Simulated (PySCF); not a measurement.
J couplings in [C4H9O]-

Molfile (atoms numbered from 1):
```
C4H9O
     RDKit          3D

 14 13  0  0  0  0  0  0  0  0999 V2000
    1.2585    0.0307   -0.7328 C   0  0  0  0  0  0  0  0  0  0  0  0
    0.2346   -0.1143    0.4686 C   0  0  0  0  0  0  0  0  0  0  0  0
   -0.8040   -1.2138   -0.0061 C   0  0  0  0  0  0  0  0  0  0  0  0
   -0.5814    1.2448    0.4806 C   0  0  0  0  0  0  0  0  0  0  0  0
    0.8044   -0.3919    1.6096 O   0  0  0  0  0  0  0  0  0  0  0  0
    0.7582    0.2595   -1.6766 H   0  0  0  0  0  0  0  0  0  0  0  0
    1.9672    0.8254   -0.5042 H   0  0  0  0  0  0  0  0  0  0  0  0
    1.8147   -0.8994   -0.8412 H   0  0  0  0  0  0  0  0  0  0  0  0
   -1.2657   -0.9596   -0.9629 H   0  0  0  0  0  0  0  0  0  0  0  0
   -1.5827   -1.3189    0.7479 H   0  0  0  0  0  0  0  0  0  0  0  0
   -0.2923   -2.1704   -0.1008 H   0  0  0  0  0  0  0  0  0  0  0  0
    0.0910    2.0630    0.7346 H   0  0  0  0  0  0  0  0  0  0  0  0
   -1.0485    1.4538   -0.4846 H   0  0  0  0  0  0  0  0  0  0  0  0
   -1.3545    1.1906    1.2458 H   0  0  0  0  0  0  0  0  0  0  0  0
  1  2  1  0
  2  3  1  0
  2  4  1  0
  2  5  1  0
  1  6  1  0
  1  7  1  0
  1  8  1  0
  3  9  1  0
  3 10  1  0
  3 11  1  0
  4 12  1  0
  4 13  1  0
  4 14  1  0
M  CHG  1   5  -1
M  END
```

Couplings: B3LYP/pcJ-1 (without the spin–dipole term) in PySCF, geometry GFN2-xTB; gas phase, one conformer, non-relativistic. Couplings are averaged over pairs made equivalent by symmetry, fast rotation or ring inversion, so a value needn't be that of the named pair in this geometry, while other rotamers aren't included; one pair stands for each set, and the list holds those of at least 0.8 Hz over up to four bonds, among pairs with at least one C or H atom (others weren't computed).

Isotopes: ¹³C, ¹H, ¹⁷O. Couplings to quadrupolar nuclei such as 17O and 33S are rarely resolved in practice.

```csv
pair,bonds,J (Hz)
"C1, C2",1,33.5
"C1, H6",1,?
"C2, O5",1,33.1
"C1, C3",2,?
"C1, O5",2,-4.6
"C2, H6",2,?
"H6, H7",2,-10.6
"C1, H9",3,3.8
"O5, H6",3,-1.1
```

Estimate the withheld couplings, with signs.

Answers


- ¹J(C1,H6) = 126.7 Hz (mean over equivalent pairs that range from 117.2 to 131.5 Hz in this conformer)
- ²J(C1,C3) = 15.5 Hz
- ²J(C2,H6) = -3.1 Hz (mean over equivalent pairs that range from -3.8 to -1.8 Hz in this conformer)

The B3LYP/pcJ-1 indirect spin-spin coupling run behind this (14 atoms in its input) needed 25 s of wall time on one thread (processor not recorded).
